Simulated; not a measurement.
# RPA@PBE/STO-3G run of [NO2]− (nitrite)

What is the vertical singlet–triplet gap of [NO2]− (nitrite) at RPA@PBE/STO-3G? 

The calculation is run with an electronic-structure code.

12 further runs of the same task are left out: 10 that didn't finish, 2 set aside as unsound or not needed.

**1. Starting point**

[NO2]−: 3 atoms, total charge -1, spin state singlet. As SMILES, `O=N[O-]`. The shape is that of a GFN2-xTB optimisation.

Bond lengths: O1–N2 1.272 Å, N2–O3 1.272 Å. Angles: O1–N2–O3 117.3°.

**2. A single-point energy at RPA@PBE/STO-3G**

The input, molecule.yaml:

```yaml
crystal:
  periodic: [false, false, false]
  atoms:
    - symbol: O
      position_ang: [0.332300, 1.015250, 0.295330]
    - symbol: N
      position_ang: [0.330220, -0.248730, 0.154080]
    - symbol: O
      position_ang: [-0.662520, -0.766520, -0.449410]
basis:
  gaussian: {orbitals: STO-3G}
total_charge: -1
hamiltonian: {xc: {name: PBE}}
correlation: {method: rpa, frozen_orbitals: {"N": 1, O: 1}}
accuracy: high
```

Run with:

```console
$ dft run molecule.yaml --threads 1 --pin off --max-ram 2610MiB --events-out events.jsonl --progress --plain --runs-dir runs
```

The program printed:

```text
Warning: RAYON_NUM_THREADS=1 ignored (pool sized by the plan → 1); use --threads N
Functional definition: PBE
  name "PBE"
  parameter kappa = 0.804
  parameter beta = 0.06672455060314922
  exchange = pbe_x(kappa = kappa, mu = beta*pi^2/3)
  correlation = pbe_c(beta = beta)
252 factors; integrals over basis functions are off by at most 3.8e-8 eV
mean field evaluation 1: about -5494.1372 eV, gradient 2.2e1 eV
mean field evaluation 2: about -5494.0792 eV, gradient 2.3e1 eV
mean field evaluation 4: about -5495.5216 eV, gradient 2.3e0 eV
mean field evaluation 8: about -5495.5341 eV, gradient 3.6e-2 eV
mean field evaluation 16: about -5495.5342 eV, gradient 1.4e-8 eV
mean field -5495.53415134 eV, -201.9571550551 hartree, gradient 1.4e-8 eV, S^2 0.000000; 0 other end points of the search recorded, 0 dependent functions left out
3 core orbitals not correlated: weight in the atoms' cores, before any rotation towards them, 1.000 or more for the frozen orbitals, at most 0.000 for the correlated occupied ones
reference -5473.26489828 eV, -201.1387750995 hartree; 9, 9 occupied and 3, 3 virtual orbitals, 252 factors
Total energy: -5480.96295207 eV, -201.4216733586 hartree
```

It took 0.93 s on 1 thread of Arm Neoverse V1, shared host.

**3. The triplet, same level**

The input, run.yaml:

```yaml
basis:
  gaussian:
    orbitals: STO-3G
crystal:
  periodic: [false, false, false]
  atoms:
    - {symbol: O, position_ang: [0.332300, 1.015250, 0.295330]}
    - {symbol: N, position_ang: [0.330220, -0.248730, 0.154080]}
    - {symbol: O, position_ang: [-0.662520, -0.766520, -0.449410]}
total_charge: -1
magnetization:
  spin_polarized: true
  initial_magnetization: 2
hamiltonian:
  xc: {name: PBE}
correlation:
  method: rpa
  frozen_orbitals: {"N": 1, O: 1}
accuracy: high
```

Run with:

```console
$ dft run run.yaml --threads 1 --pin off --max-ram 2610MiB --events-out events.jsonl --progress --plain --runs-dir runs
```

The program printed (excerpt; [...] marks lines left out):

```text
Warning: RAYON_NUM_THREADS=1 ignored (pool sized by the plan → 1); use --threads N
[... 2 set-up lines as earlier in the session ...]
[...]
252 factors; integrals over basis functions are off by at most 3.8e-8 eV
[...]
mean field -5493.70101870 eV, -201.8897886729 hartree, gradient 1.9e-8 eV, S^2 2.001071; 1 other end points of the search recorded, 0 dependent functions left out
3 core orbitals not correlated: weight in the atoms' cores, before any rotation towards them, 1.000 or more for the frozen orbitals, at most 0.000 for the correlated occupied ones
reference -5472.27668640 eV, -201.1024589829 hartree; 10, 8 occupied and 2, 4 virtual orbitals, 252 factors
Total energy: -5479.03393259 eV, -201.3507832002 hartree
```

Wall time 1.5 s (1 thread of Arm Neoverse V1, shared host); peak memory 0.11 GiB.

**4. Results**

Level: RPA@PBE/STO-3G, 3 core orbitals frozen.

| quantity | value |
| --- | --- |
| singlet: total energy | -201.42167 Eh |
| singlet: RPA correlation energy (valence) | -282.9 mEh |
| triplet: total energy | -201.35078 Eh |
| triplet: RPA correlation energy (valence) | -248.3 mEh |
| triplet: ⟨S²⟩ of the reference determinant | 2.001 |
| vertical energy of the triplet above the singlet | 1.929 eV |

**Reading.** At this shape the triplet lies 1.93 eV (186 kJ/mol) above the singlet. In a minimal basis such a difference can be off by several eV, whatever the method.
